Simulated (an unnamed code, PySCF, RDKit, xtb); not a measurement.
**C2H2F+: a search for the lowest isomer**

Given the formula C2H2F+ (charge +1) and nothing else, which arrangement of the atoms is the most stable in the gas at 200 K, and what are its properties?

Plan: many cheap relaxations first (GFN2-xTB), then density-functional screening, relaxation at r2SCAN-D4/def2-TZVP, vibrations and a final energy. The numbers are computed, not measured.

3 further runs of the same task are left out: 3 set aside as unsound or not needed.

### Step 1. Candidates

A program enumerates the bonding patterns with one Lewis structure each (two rings at most, one unusual centre or charged pair), with their diastereomers. O–O, O–halogen and N–halogen bonds and N–N–N chains are not drawn. That gives 2 candidates.

```csv
label,SMILES,spin
c182,C=[C+]F,singlet
c224,[CH+]=CF,singlet
```

Candidates are built by distance geometry, with a force field where one applies, in up to four conformers (letters a to d). 6 starts with atoms placed at random are added, to find patterns that the rules miss.

### Step 2. Cheap relaxation of all starts

All 8 starts are relaxed the same way. One of them, c224a (enumerated, embedded by distance geometry and MMFF94), in full:

Input file start.xyz:

```xyz
5
c224a
C     -1.528899     0.571561     1.129789
C     -1.400128    -0.177384     0.097137
F     -0.587411    -1.219972     0.057896
H     -1.597164     1.186860     1.970189
H     -1.909032    -0.000219    -0.879457
```

On the command line:

```bash
$ xtb start.xyz --gfn 2 --opt --chrg 1
```

The program printed (excerpt; [...] marks lines left out):

```text
* xtb version 6.7.1
[...]
          :  # basis functions                  14          :
[...]
          :  # electrons                        16          :
[...]
          :  Hamiltonian                  GFN2-xTB          :
[...]
          :  net charge                          1          :
          :  unpaired electrons                  0          :
[...]
   *** convergence criteria satisfied after 11 iterations ***
[...]
   *** GEOMETRY OPTIMIZATION CONVERGED AFTER 27 ITERATIONS ***
[...]
   *** convergence criteria satisfied after 3 iterations ***
[...]
         ::                     SUMMARY                     ::
         :::::::::::::::::::::::::::::::::::::::::::::::::::::
         :: total energy              -9.422936768302 Eh    ::
         :: gradient norm              0.000646386748 Eh/a0 ::
         :: HOMO-LUMO gap              3.651247292146 eV    ::
         ::.................................................::
         :: SCC energy                -9.569033432038 Eh    ::
         :: -> isotropic ES            0.148945916229 Eh    ::
         :: -> anisotropic ES         -0.017117379172 Eh    ::
         :: -> anisotropic XC          0.005889734017 Eh    ::
         :: -> dispersion             -0.000904865088 Eh    ::
         :: repulsion energy           0.146096663736 Eh    ::
         :: add. restraining           0.000000000000 Eh    ::
         :: total charge               1.000000000000 e     ::
         :::::::::::::::::::::::::::::::::::::::::::::::::::::
[...]
         8        2.0000           -0.7402937             -20.1444 (HOMO)
         9                         -0.6061128             -16.4932 (LUMO)
[...]
     #   Z          covCN         q      C6AA      α(0)
     1   6 C        2.828    -0.086    30.143     8.997
     2   6 C        1.766     0.333    23.825     7.892
     3   9 F        0.785     0.129     8.340     3.411
     4   1 H        0.924     0.312     0.674     1.284
     5   1 H        0.924     0.312     0.673     1.283
[...]
     #   Z sym  total        # sym  WBO       # sym  WBO       # sym  WBO
 ---------------------------------------------------------------------------
     1   6 C    3.959 --     2 C    2.251     4 H    0.757     5 H    0.756
                             3 F    0.196
     2   6 C    3.800 --     1 C    2.251     3 F    1.385
     3   9 F    1.665 --     2 C    1.385     1 C    0.196
     4   1 H    0.903 --     1 C    0.757
     5   1 H    0.902 --     1 C    0.756
 ---------------------------------------------------------------------------
[...]
molecular dipole:
                 x           y           z       tot (Debye)
 q only:       -2.818       0.377       0.937
   full:       -2.792       0.341       0.931       7.531
molecular quadrupole (traceless):
[...]
          | TOTAL ENERGY               -9.422936768302 Eh   |
          | GRADIENT NORM               0.000646386748 Eh/α |
          | HOMO-LUMO GAP               3.651247292146 eV   |
           -------------------------------------------------
[...]
```

### Step 3. The minima found

8 of the 8 relaxations converged; 4 ended on a minimum already found. 4 distinct structures remain:

```csv
label,start,SMILES after,spin,energy (kcal/mol)
c850,random and drawn,C=[C+]F,singlet,0.0
c459,random,[C]1C[F+]1,singlet,93.3
c574,random,[C][CH][FH] ‡,singlet,102.8
c401,random,[C][F][CH2] ‡,singlet,170.9
```

‡ marks the bonded skeleton alone, with all bonds drawn single: no Lewis structure was assigned that passes a check against the bond lengths.

### Step 4. Screening with a density functional

A choice of the minima (the low ones first, few conformers of a pattern, up to a cap) and the lowest that fell apart get a single point at r2SCAN-D4/def2-SVP on the tight-binding geometry, and one at HF/STO-3G for comparison. The lowest singlets are also tried as triplets at the same geometry (label ending in t). The first, c850:

Input file input.yaml:

```yaml
crystal:
  periodic: [false, false, false]
  atoms:
    - {symbol: C, position_ang: [-0.176337, 0.800028, -0.810780]}
    - {symbol: C, position_ang: [-0.787042, 0.350843, 0.176056]}
    - {symbol: F, position_ang: [0.421530, 1.239496, -1.778826]}
    - {symbol: H, position_ang: [-0.993108, 0.897093, 1.104520]}
    - {symbol: H, position_ang: [-1.210963, -0.656350, 0.267190]}
basis:
  gaussian:
    orbitals: def2-SVP
total_charge: 1
hamiltonian:
  xc: r2scan
  dispersion: d4
scf:
  lower_state_search: "off"
```

On the command line:

```bash
$ dft run input.yaml --threads 2 --pin off --max-ram 4350MiB --events-out events.jsonl --progress --plain --runs-dir runs
```

The program printed (excerpt; [...] marks lines left out):

```text
Warning: RAYON_NUM_THREADS=2 ignored (pool sized by the plan → 2); use --threads N
Functional definition: r2SCAN
  name "r2SCAN"
[...]
580 factors; their error is unknown
[...]
mean field -4805.10329234 eV, -176.5842889775 hartree, gradient 1.4e-6 eV, S^2 0.000000; 0 other end points of the search recorded, 0 dependent functions left out
reference -4805.10329691 eV, -176.5842891455 hartree; 11, 11 occupied and 41, 41 virtual orbitals, 580 factors
Total energy: -4805.11156154 eV, -176.5845928649 hartree
Checks for a lower state left out: stability, starts, cluster_reference, orbital_swaps, neighbouring_geometries, increment
```

Run time: 1.2 s. Hardware: 2 threads of Intel Xeon at 2.50GHz (Skylake/Cascade Lake), shared host.

Relative energies in kcal/mol, each column from its lowest structure that stays in one piece:

```csv
label,SMILES,spin,GFN2-xTB,HF/STO-3G,r2SCAN-D4/def2-SVP
c850,C=[C+]F,singlet,0.0,0.0,0.0
c850t,C=[C+]F,triplet,–,–,66.3
c459,[C]1C[F+]1,singlet,93.3,53.7,82.9
c459t,[C]1C[F+]1,triplet,–,–,105.3
c574,[C][CH][FH] ‡,singlet,102.8,105.9,120.4
c574t,[C][CH][FH] ‡,triplet,–,–,153.4
c401,[C][F][CH2] ‡,singlet,170.9,190.3,188.8
```

‡ marks the bonded skeleton alone, with all bonds drawn single: no Lewis structure was assigned that passes a check against the bond lengths.

### Step 5. Refinement at r2SCAN-D4/def2-TZVP

3 candidates are relaxed at r2SCAN-D4/def2-TZVP (chosen among the lowest in one piece, with other spins of them). The first, c850:

Changes to input.yaml since step 4:

```diff
@@ -9,9 +9,6 @@
 basis:
-  gaussian:
-    orbitals: def2-SVP
+  gaussian: {orbitals: def2-TZVP}
 total_charge: 1
-hamiltonian:
-  xc: r2scan
-  dispersion: d4
-scf:
-  lower_state_search: "off"
+hamiltonian: {xc: r2scan, dispersion: d4}
+scf: {lower_state_search: off}
+relax: {f_tol: 0.003}
```

On the command line:

```bash
$ dft run input.yaml --threads 2 --pin off --max-ram 4350MiB --events-out events.jsonl --progress --plain --runs-dir runs
```

The program printed (excerpt; [...] marks lines left out):

```text
Warning: RAYON_NUM_THREADS=2 ignored (pool sized by the plan → 2); use --threads N
[...]
[... 2 set-up lines as earlier in the session ...]
[...]
604 factors; their error is unknown
[...]
mean field -4810.95241583 eV, -176.7992403012 hartree, gradient 2.7e-6 eV, S^2 0.000000; 0 other end points of the search recorded, 0 dependent functions left out
[...]
reference -4810.95242306 eV, -176.7992405668 hartree; 11, 11 occupied and 94, 94 virtual orbitals, 604 factors
relax step   1: F+E_penalty+E_count = -4810.96068046 eV  Δ(F+E_penalty+E_count) = +0.000e0 eV  max|allowed force component| = 1.176e0 eV/Å  Δτ_max = 0.0000 Å  (16 SCF iters, accepted)
[...]
relax step   5: F+E_penalty+E_count = -4811.02760194 eV  Δ(F+E_penalty+E_count) = -7.638e-4 eV  max|allowed force component| = 5.765e-2 eV/Å  Δτ_max = 0.0056 Å  (23 SCF iters, accepted)
[...]
relax step   6: F+E_penalty+E_count = -4811.02764534 eV  Δ(F+E_penalty+E_count) = -4.339e-5 eV  max|allowed force component| = 2.804e-3 eV/Å  Δτ_max = 0.0006 Å  (24 SCF iters, accepted)
Total energy: -4811.02765258 eV, -176.8020052007 hartree
Atom 0 at    -0.188875     0.790739    -0.791300 Å, force     0.001589    -0.000221     0.000017 eV/Å
Atom 1 at    -0.807208     0.336816     0.208870 Å, force     0.001112     0.001592    -0.002804 eV/Å
Atom 2 at     0.404617     1.225931    -1.750189 Å, force    -0.001742    -0.000623     0.001419 eV/Å
Atom 3 at    -0.961451     0.967058     1.092712 Å, force    -0.000282     0.001264     0.001639 eV/Å
Atom 4 at    -1.193003    -0.689434     0.198066 Å, force    -0.000677    -0.002012    -0.000271 eV/Å
Dipole moment:    -0.242601    -0.177944     0.392137 e Å
Checks for a lower state left out: stability, starts, cluster_reference, orbital_swaps, neighbouring_geometries, increment
```

It took 18 s on 2 threads of Intel Xeon at 2.50GHz (Skylake/Cascade Lake), shared host.

Energy change by step (eV): 0.0000, -0.0376, 0.1563, -0.0662, -0.0669, -0.0670.

After the run. Bond lengths: C1–C2 1.260 Å, C1–F3 1.209 Å, C2–H4 1.096 Å, C2–H5 1.096 Å. Angles: C2–C1–F3 180.0°, C1–C2–H4 120.1°, C1–C2–H5 120.1°, H4–C2–H5 119.8°.

### Step 6. Ranking at r2SCAN-D4/def2-TZVP

```csv
label,spin,r2SCAN-D4/def2-SVP (kcal/mol),"r2SCAN-D4/def2-TZVP, relaxed (kcal/mol)",time
c850,singlet,0.0,0.0,18 s
c850t,triplet,66.3,29.0,87 s
c459,singlet,82.9,75.7,21 s
```

c850: Bond lengths: C1–C2 1.260 Å, C1–F3 1.209 Å, C2–H4 1.096 Å, C2–H5 1.096 Å. Angles: C2–C1–F3 180.0°, C1–C2–H4 120.1°, C1–C2–H5 120.1°, H4–C2–H5 119.8°.

c850t: Bond lengths: C1–C2 1.405 Å, C1–F3 1.242 Å, C2–H4 1.087 Å, C2–H5 1.092 Å. Angles: C2–C1–F3 127.2°, C1–C2–H4 118.7°, C1–C2–H5 120.0°, H4–C2–H5 121.3°.

c459: Bond lengths: C1–C2 1.453 Å, C2–F3 1.480 Å, C1–H4 1.095 Å, C1–H5 1.095 Å. Angles: C1–C2–F3 65.4°, C2–C1–H4 119.7°, C2–C1–H5 119.7°, H4–C1–H5 120.1°.

### Step 7. Vibrations and thermal terms

The lowest few in one piece go on as finalists. Harmonic vibrations at r2SCAN-D4/def2-TZVP test each finalist and give the zero-point energy and the thermal terms. The first, c850:

Input file input.yaml:

```yaml
basis:
  gaussian:
    orbitals: def2-TZVP
crystal:
  periodic: [false, false, false]
  atoms:
    - {symbol: C, position_ang: [-0.188875, 0.790739, -0.791300]}
    - {symbol: C, position_ang: [-0.807208, 0.336816, 0.208870]}
    - {symbol: F, position_ang: [0.404617, 1.225931, -1.750189]}
    - {symbol: H, position_ang: [-0.961451, 0.967058, 1.092712]}
    - {symbol: H, position_ang: [-1.193003, -0.689434, 0.198066]}
total_charge: 1
hamiltonian:
  xc: r2scan
  dispersion: d4
scf:
  lower_state_search: "off"
phonons: {}
```

On the command line:

```bash
$ dft run input.yaml --threads 2 --pin off --max-ram 4350MiB --events-out events.jsonl --progress --plain --runs-dir runs
```

The program printed (excerpt; [...] marks lines left out):

```text
Warning: RAYON_NUM_THREADS=2 ignored (pool sized by the plan → 2); use --threads N
[... 2 set-up lines as earlier in the session ...]
[...]
604 factors; their error is unknown
[...]
mean field -4811.01937791 eV, -176.8017011122 hartree, gradient 2.2e-6 eV, S^2 0.000000; 0 other end points of the search recorded, 0 dependent functions left out
[...]
reference -4811.01938515 eV, -176.8017013783 hartree; 11, 11 occupied and 94, 94 virtual orbitals, 604 factors
[...]
604 factors; their error is unknown
mean field -4811.01926023 eV, -176.8016967875 hartree, gradient 5.5e-6 eV, S^2 0.000000; 0 other end points of the search recorded, 0 dependent functions left out
[...]
reference -4811.01926747 eV, -176.8016970536 hartree; 11, 11 occupied and 94, 94 virtual orbitals, 604 factors
[...]
604 factors; their error is unknown
[...]
mean field -4811.01936994 eV, -176.8017008193 hartree, gradient 5.5e-6 eV, S^2 0.000000; 0 other end points of the search recorded, 0 dependent functions left out
[...]
reference -4811.01937718 eV, -176.8017010854 hartree; 11, 11 occupied and 94, 94 virtual orbitals, 604 factors
Total energy: -4811.02765258 eV, -176.8020052005 hartree
Atom 0 at    -0.188875     0.790739    -0.791300 Å, force     0.001557    -0.000252     0.000068 eV/Å
Atom 1 at    -0.807208     0.336816     0.208870 Å, force     0.001146     0.001625    -0.002862 eV/Å
Atom 2 at     0.404617     1.225931    -1.750189 Å, force    -0.001738    -0.000617     0.001414 eV/Å
Atom 3 at    -0.961451     0.967058     1.092712 Å, force    -0.000284     0.001270     0.001651 eV/Å
Atom 4 at    -1.193003    -0.689434     0.198066 Å, force    -0.000681    -0.002025    -0.000270 eV/Å
Dipole moment:    -0.242601    -0.177943     0.392137 e Å
Vibrations: 326.33 389.67 753.58 839.17 1087.20 1263.71 2136.43 3049.30 3121.35 cm⁻¹, zero-point energy 0.803836 eV
Checks for a lower state left out: stability, starts, cluster_reference, orbital_swaps, neighbouring_geometries, increment
```

It took 53 s on 2 threads of Intel Xeon at 2.50GHz (Skylake/Cascade Lake), shared host.

### Step 8. Zero-point energy and free-energy terms

At 200 K and 1 atm, ideal gas, rigid rotor and harmonic oscillator:

```csv
label,SMILES,spin,point group,lowest mode (cm⁻¹),zero-point (kcal/mol),G − E (kcal/mol)
c850,C=[C+]F,singlet,C2v,326,18.5,9.5
c850t,C=[C+]F,triplet,Cs,449,19.1,9.2
c459,[C]1C[F+]1,singlet,Cs,366,18.2,8.7
```

### Step 9. Last filter: a higher level

Each finalist gets a single point at CCSD(T)/def2-TZVPP.

c850, CCSD(T)/def2-TZVPP:

Changes to input.yaml since step 7:

```diff
@@ -1,4 +1,3 @@
 basis:
-  gaussian:
-    orbitals: def2-TZVP
+  gaussian: {orbitals: def2-TZVPP}
 crystal:
@@ -11,8 +10,3 @@
     - {symbol: H, position_ang: [-1.193003, -0.689434, 0.198066]}
+correlation: {method: ccsd_t, frozen_orbitals: {H: 0, F: 1, C: 1}}
 total_charge: 1
-hamiltonian:
-  xc: r2scan
-  dispersion: d4
-scf:
-  lower_state_search: "off"
-phonons: {}
```

On the command line:

```bash
$ dft run input.yaml --threads 2 --pin off --max-ram 4350MiB --events-out events.jsonl --progress --plain --runs-dir runs
```

The program printed (excerpt; [...] marks lines left out):

```text
Warning: RAYON_NUM_THREADS=2 ignored (pool sized by the plan → 2); use --threads N
Functional definition: HF
  name "HF"
[...]
752 factors; integrals over basis functions are off by at most 7.8e-4 eV
[...]
mean field -4789.13416204 eV, -175.9974342632 hartree, gradient 1.2e-6 eV, S^2 0.000000; 0 other end points of the search recorded, 0 dependent functions left out
3 core orbitals not correlated: weight in the atoms' cores, before any rotation towards them, 1.000 or more for the frozen orbitals, at most 0.000 for the correlated occupied ones
reference -4789.13416204 eV, -175.9974342632 hartree; 8, 8 occupied and 110, 110 virtual orbitals, 752 factors
second order -14.37784777 eV of doubles, -0.00000000 eV of singles
cycle   1  -14.36878151 eV  change    9.1e-3 eV  update   1.0e-1
[...]
cycle  10  -14.86304984 eV  change    1.9e-5 eV  update   1.1e-5
perturbative correction -0.61115637 eV, -0.0224595823 hartree
Total energy: -4804.60836825 eV, -176.5661008526 hartree
```

Run time: 11 s. Hardware: 2 threads of Intel Xeon at 2.50GHz (Skylake/Cascade Lake), shared host; peak memory 0.56 GiB.

### Step 10. c850t at CCSD(T)/def2-TZVPP

Input file input.yaml:

```yaml
crystal:
  periodic: [false, false, false]
  atoms:
    - {symbol: C, position_ang: [-0.094564, 1.181658, -0.680903]}
    - {symbol: C, position_ang: [-0.802505, 0.399206, 0.246513]}
    - {symbol: F, position_ang: [0.294219, 0.841004, -1.809749]}
    - {symbol: H, position_ang: [-1.075257, 0.840682, 1.201247]}
    - {symbol: H, position_ang: [-1.067813, -0.631441, 0.001051]}
basis:
  gaussian: {orbitals: def2-TZVPP}
total_charge: 1
magnetization: {spin_polarized: true, initial_magnetization: 2}
correlation: {method: ccsd_t, frozen_orbitals: {H: 0, F: 1, C: 1}}
scf: {omitted_lower_state_checks: [cluster_reference]}
```

On the command line:

```bash
$ dft run input.yaml --threads 2 --pin off --max-ram 4350MiB --events-out events.jsonl --progress --plain --runs-dir runs
```

The program printed (excerpt; [...] marks lines left out):

```text
Warning: RAYON_NUM_THREADS=2 ignored (pool sized by the plan → 2); use --threads N
[... 2 set-up lines as earlier in the session ...]
[...]
754 factors; integrals over basis functions are off by at most 8.9e-4 eV
[...]
mean field -4788.79984426 eV, -175.9851483116 hartree, gradient 5.7e-6 eV, S^2 2.007480; 0 other end points of the search recorded, 0 dependent functions left out
3 core orbitals not correlated: weight in the atoms' cores, before any rotation towards them, 1.000 or more for the frozen orbitals, at most 0.000 for the correlated occupied ones
reference -4788.79984426 eV, -175.9851483116 hartree; 9, 7 occupied and 109, 111 virtual orbitals, 754 factors
second order -13.13537496 eV of doubles, -0.00000000 eV of singles
cycle   1  -13.34361098 eV  change   -2.1e-1 eV  update   9.2e-2
[...]
cycle  11  -13.78868185 eV  change   -1.2e-5 eV  update   9.9e-6
perturbative correction -0.49461404 eV, -0.0181767308 hartree
Total energy: -4803.08314016 eV, -176.5100497541 hartree
Checks for a lower state left out: cluster_reference
```

It took 35 s on 2 threads of Intel Xeon at 2.50GHz (Skylake/Cascade Lake), shared host; peak memory 1.2 GiB.

For c459 the log finds that unrestricted Hartree-Fock orbitals lie lower, a sign to watch the closed-shell reference there.

### Step 11. Putting it together

Energies in kcal/mol from c850; G adds the thermal terms to the CCSD(T)/def2-TZVPP energy. The columns left of the relaxed level are at the tight-binding geometries.

```csv
label,SMILES,spin,r2SCAN-D4/def2-SVP,r2SCAN-D4/def2-TZVP,HF/def2-TZVPP,MP2/def2-TZVPP,CCSD(T)/def2-TZVPP,G,share at equilibrium,T1
c850,C=[C+]F,singlet,0.0,0.0,0.0,0.0,0.0,0.0,100.0 %,0.020
c850t,C=[C+]F,triplet,66.3,29.0,7.7,36.4,35.2,34.9,< 0.1 %,0.020
c459,[C]1C[F+]1,singlet,82.9,75.7,67.8,74.1,68.6,67.8,< 0.1 %,0.021
```

Lowest found: c850, `C=[C+]F`, a singlet of point group C2v. Bond lengths: C1–C2 1.260 Å, C1–F3 1.209 Å, C2–H4 1.096 Å, C2–H5 1.096 Å. Angles: C2–C1–F3 180.0°, C1–C2–H4 120.1°, C1–C2–H5 120.1°, H4–C2–H5 119.8°.

```xyz
5

C    -0.1889    0.7907   -0.7913
C    -0.8072    0.3368    0.2089
F     0.4046    1.2259   -1.7502
H    -0.9615    0.9671    1.0927
H    -1.1930   -0.6894    0.1981
```

### Step 12. Density, orbitals and dipole (PBE0/def2-TZVPD)

Input file input.yaml:

```yaml
crystal:
  periodic: [false, false, false]
  atoms:
    - symbol: C
      position_ang: [-0.188875, 0.790739, -0.791300]
    - symbol: C
      position_ang: [-0.807208, 0.336816, 0.208870]
    - symbol: F
      position_ang: [0.404617, 1.225931, -1.750189]
    - symbol: H
      position_ang: [-0.961451, 0.967058, 1.092712]
    - symbol: H
      position_ang: [-1.193003, -0.689434, 0.198066]
basis:
  gaussian:
    orbitals: def2-TZVPD
total_charge: 1
hamiltonian:
  xc: pbe0
output: {forces: true, orbitals: {seedname: orbitals}}
```

On the command line:

```bash
$ dft run input.yaml --threads 2 --pin off --max-ram 4350MiB --events-out events.jsonl --progress --plain --runs-dir runs
```

The program printed (excerpt; [...] marks lines left out):

```text
Warning: RAYON_NUM_THREADS=2 ignored (pool sized by the plan → 2); use --threads N
Functional definition: PBE0
  name "PBE0"
[...]
647 factors; their error is unknown
[...]
mean field -4808.19377068 eV, -176.6978619617 hartree, gradient 4.0e-5 eV, S^2 0.000000; 0 other end points of the search recorded, 0 dependent functions left out
[...]
reference -4808.19379589 eV, -176.6978628880 hartree; 11, 11 occupied and 121, 121 virtual orbitals, 647 factors
Total energy: -4808.19379589 eV, -176.6978628880 hartree
Atom 0 at    -0.188875     0.790739    -0.791300 Å, force     0.105392     0.075766    -0.167426 eV/Å
Atom 1 at    -0.807208     0.336816     0.208870 Å, force     0.042187     0.031883    -0.069480 eV/Å
Atom 2 at     0.404617     1.225931    -1.750189 Å, force    -0.165168    -0.120432     0.265409 eV/Å
Atom 3 at    -0.961451     0.967058     1.092712 Å, force     0.010717     0.020359    -0.006641 eV/Å
Atom 4 at    -1.193003    -0.689434     0.198066 Å, force     0.006872    -0.007576    -0.021862 eV/Å
Dipole moment:    -0.250513    -0.183750     0.404925 e Å
```

It took 3.9 s on 2 threads of Intel Xeon at 2.50GHz (Skylake/Cascade Lake), shared host.

[end of part 1 of 2]
